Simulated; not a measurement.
Reaction: PH3 (phosphane, SMILES P) + H+ → PH4+ (SMILES [PH4+])
Each species at its own B3LYP-D3(BJ)/def2-TZVP minimum.

Quantity: proton affinity (0 K, harmonic B3LYP-D3(BJ) zero-point energies), positive where energy is released, in kcal/mol. Open shells are spin-unrestricted; no spin-orbit coupling. CBS(X,Y): correlation extrapolated as X^-3, Hartree-Fock from the larger set (Q,5: extrapolated as (X+1)exp(-9√X)). A bracket is a step between two methods taken in the basis named. The functionals are non-relativistic, so their misses hold any scalar relativity. Double hybrids freeze cores in their MP2 part. 'core' is core correlation in cc-pwCVTZ (1s frozen past Ne), 'X2C' scalar relativity in cc-pVTZ-DK, both at CCSD(T).

CCSD(T)/CBS(cc-pV(Q+d)Z,cc-pV(5+d)Z) + [CCSDT(Q) - CCSD(T)]/cc-pV(Q+d)Z + [CCSDTQ - CCSDT(Q)]/cc-pV(D+d)Z + core + X2C gives 185.4 kcal/mol.

### Question
What does PBE/def2-TZVPD give here, and how do the other levels compare?

### Answer
PBE gives 183.2 kcal/mol, 2.2 kcal/mol below it. Differences of the others: B3LYP/def2-TZVPD 0.7; PBE0/def2-TZVPD 0.4; wB97M-V/def2-TZVPD -3.6; B2PLYP/def2-TZVPD 0.8; CCSD(T)/CBS(cc-pV(Q+d)Z,cc-pV(5+d)Z) + core + X2C 0.2 kcal/mol. Nearer than PBE: B3LYP/def2-TZVPD, PBE0/def2-TZVPD, B2PLYP/def2-TZVPD, CCSD(T)/CBS(cc-pV(Q+d)Z,cc-pV(5+d)Z) + core + X2C.
